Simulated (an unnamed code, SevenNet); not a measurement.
For InPS₄ (I-4, No. 82), the machine-learned potential SevenNet-0 (trained on PBE and PBE+U data) gives:

```
Quantity                          Value
------------------------------  -------
equilibrium lattice constant a  5.881 Å
c axis length                   8.924 Å
```

Problem. What does PBEsol (PAW; the unnamed code) give for the same quantities?

Solution. 
- lattice constant a: 5.660 Å (drops by 3.8 %)
- lattice parameter c: 8.951 Å (goes up by 0.3 %)

Changes are worked out from the printed values.

Unless a cell is named, each level is at its own relaxed cell (SevenNet-0 25.72, PBEsol 23.89 Å³/atom).

The unnamed code's density-functional and Hartree–Fock values are scalar-relativistic unless marked +SOC, with PAW data made under PBE.
